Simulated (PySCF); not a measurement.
**Two probes of the same atoms: core binding energy and nuclear shielding**

Species: C5H10O.
Cartesian coordinates in Å at the PBE0-D3(BJ)/def2-SVP level; atoms count from 1:
```xyz
16
C5H10O angstrom
C      2.2373   -0.6765    0.4482
C      1.4527    0.1148    1.1901
O      0.2419    0.6154    0.9060
C     -0.3810    0.2853   -0.3303
C     -1.3930    1.3788   -0.6010
C     -1.0107   -1.0956   -0.2587
H      1.9617   -1.0538   -0.5376
H      3.2110   -0.9644    0.8454
H      1.7755    0.4581    2.1786
H      0.3891    0.3040   -1.1241
H     -2.1488    1.4045    0.1988
H     -0.8997    2.3605   -0.6396
H     -1.9042    1.2044   -1.5589
H     -1.4951   -1.3484   -1.2138
H     -0.2625   -1.8692   -0.0369
H     -1.7743   -1.1179    0.5338
```

Binding energies: PySCF 2.14.0, delta-SCF UKS SCAN, pcX-2 on the ionised atom, pcseg-1 elsewhere, spin-free X2C. Shieldings: GIAO CAM-B3LYP/pcSseg-2, non-relativistic, same geometry.

```json
{"atom": "C1", "C 1s (eV)": "289.72"}
{"atom": "C2", "C 1s (eV)": "291.94"}
{"atom": "C4", "C 1s (eV)": "292.25"}
{"atom": "C5", "C 1s (eV)": "290.72"}
```

Question: What are the absolute isotropic shieldings of these atoms?

Answer: 
```json
{"atom": "C1", "environment": "terminal =CH2 carbon", "C 1s (eV)": "289.72", "isotropic shielding (ppm)": "92.2"}
{"atom": "C5", "environment": "methyl carbon", "C 1s (eV)": "290.72", "isotropic shielding (ppm)": "157.4"}
{"atom": "C2", "environment": "vinylic carbon bearing oxygen", "C 1s (eV)": "291.94", "isotropic shielding (ppm)": "16.8"}
{"atom": "C4", "environment": "sp3 carbon bound to oxygen", "C 1s (eV)": "292.25", "isotropic shielding (ppm)": "111.4"}
```

Question: Among the listed atoms, is the one with the highest binding energy also the least shielded?

Answer: No. The highest binding energy is at C4 (292.25 eV, shielding 111.4 ppm), the lowest shielding at C2 (16.8 ppm, 291.94 eV).

By binding energy: C1 < C5 < C2 < C4. By shielding: C2 < C1 < C4 < C5.

Of atoms equivalent by bonding only the ionised one is listed; its partners' own values can differ in this conformer. The unrestricted hole states depart most from a pure doublet (⟨S²⟩ = 0.75; over 0.85 named) for C 1s of C2 (0.86), which makes this value less certain. Isolated species at its PBE0-D3(BJ)/def2-SVP geometry (one conformer only).

Time and hardware: of two timed runs behind this (inputs of 16 atoms), the shorter took 32 s of wall time and the longer 58 s, on one thread (processor not recorded). Of these: CAM-B3LYP/pcSseg-2 NMR shielding, 58 s.
